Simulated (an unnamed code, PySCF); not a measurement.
This unnamed-code input computes a CCSD(T)/cc-pVDZ energy:

Unnamed-code input:
```yaml
crystal:
  periodic: [false, false, false]
  atoms:
    - {symbol: C, position_ang: [-0.15695778, 0.14380206, -0.00182283]}
    - {symbol: O, position_ang: [0.16307591, 1.35350479, 0.03373055]}
    - {symbol: O, position_ang: [-1.29844570, -0.37101053, -0.03666319]}
    - {symbol: C, position_ang: [1.02325564, -0.88112702, 0.00259799]}
    - {symbol: H, position_ang: [1.99411815, -0.38119220, -0.01032534]}
    - {symbol: H, position_ang: [0.95217891, -1.51222557, 0.89410494]}
    - {symbol: H, position_ang: [0.93887411, -1.54258662, -0.86496950]}
basis:
  gaussian:
    orbitals: cc-pVDZ
total_charge: -1
magnetization: {spin_polarized: false}
correlation: {method: ccsd_t, electrons: outside_noble_gas}
```

**Question.** Write an input for the same energy in PySCF and say what it gives.

**Answer.** 
```python
from pyscf import gto, scf, mp, cc as ccmod

mol = gto.M(
    atom='''
    C    -0.15695778    0.14380206   -0.00182283
    O     0.16307591    1.35350479    0.03373055
    O    -1.29844570   -0.37101053   -0.03666319
    C     1.02325564   -0.88112702    0.00259799
    H     1.99411815   -0.38119220   -0.01032534
    H     0.95217891   -1.51222557    0.89410494
    H     0.93887411   -1.54258662   -0.86496950
    ''',
    basis='cc-pvdz',
    charge=-1,
    spin=0,
    verbose=4,
)

mf = scf.RHF(mol)
mf.conv_tol = 1e-10
mf.max_cycle = 100
mf.kernel()
mp2 = mp.MP2(mf, frozen=4).run()
cc = ccmod.CCSD(mf, frozen=4)
cc.max_cycle = 100
cc.kernel()
et = cc.ccsd_t()
print(f'E(CCSD(T)) = {cc.e_tot + et:.9f}')
```
It gives -227.92310 Eh, and the unnamed code -227.92309 Eh, a difference of 0.01 mEh.

It need not be the lowest isomer of its formula. Whether it binds its extra electron was not tested at this geometry.
